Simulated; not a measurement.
`CC1(Cl)CO1` → `C/C(O)=C/Cl`  (isomerisation)

Gas-phase electronic energies from the program, PBE0-D4/def2-TZVP geometries. CCSD(T)/CBS adds triple-zeta CCSD(T) − MP2 to the extrapolated MP2 energy (def2 sets, frozen cores). DFT in def2-TZVPP. Each species was taken in one conformer, which may not be the lowest.

`CC1(Cl)CO1`:

Z-matrix (Å, degrees):
```
C
C 1 1.494
H 1 1.091 2 109.4
H 1 1.091 2 110.0 3 -119.6
H 1 1.090 2 110.5 3 120.5
Cl 2 1.775 1 112.4 3 -179.3
C 2 1.455 1 124.4 3 -27.4
O 2 1.388 1 117.7 3 44.1
H 7 1.085 2 118.9 1 -152.3
H 7 1.087 2 119.6 1 2.4
```

`C/C(O)=C/Cl`:

Z-matrix (Å, degrees):
```
C
C 1 1.484
H 1 1.089 2 111.1
H 1 1.093 2 110.0 3 -120.8
H 1 1.093 2 110.0 3 120.8
O 2 1.346 1 113.1 3 180.0
C 2 1.334 1 123.2 3 -0.0
H 6 0.968 2 108.2 1 180.0
Cl 7 1.729 2 120.7 1 -180.0
H 7 1.078 2 123.8 1 0.0
```

| level | ΔE (kJ/mol) |
| --- | --- |
| BLYP-D4 | -78.1 |
| SCS-MP2/def2-TZVPP | -62.5 |

Question: What does CCSD(T)/CBS give? (Estimate.)

Answer: The calculation gave: -70.2 kJ/mol. The listed levels differ from it by -7.9, 7.7 kJ/mol.

Largest T1 diagnostic among the species: 0.012.

Leaving LDA and LC-ωPBE aside and taking each functional with its dispersion term where it has one, the values, not all of them listed here, spread over 21.9 kJ/mol, from BLYP-D4 to ωB97X-V. LDA lies −3.4 kJ/mol from PBE without D4. At CCSD(T), def2-SVP lies +9.0 kJ/mol from the extrapolated value and def2-TZVPP +2.9 kJ/mol.

CCSD(T)/CBS has its own doubt, a few kJ/mol and more with outer-core shells, so smaller differences from it don't rank the levels.

Wall times of runs on species here (10 atoms): BLYP-D4/def2-TZVPP single point (2 runs), 1.1 to 1.9 s each; PBE0-D4/def2-TZVPP single point (2 runs), 1.9 to 2.5 s each; PBE0-D4/def2-TZVP relaxation (2 runs), 14 to 23 s each; PBE0-D4/def2-TZVP vibrational analysis (2 runs), 89 s to 2.1 min each. They ran on 4 threads of Arm Neoverse V1 or Intel Xeon 6975P-C. The hosts were shared, so the times are rough. The program was a development build.
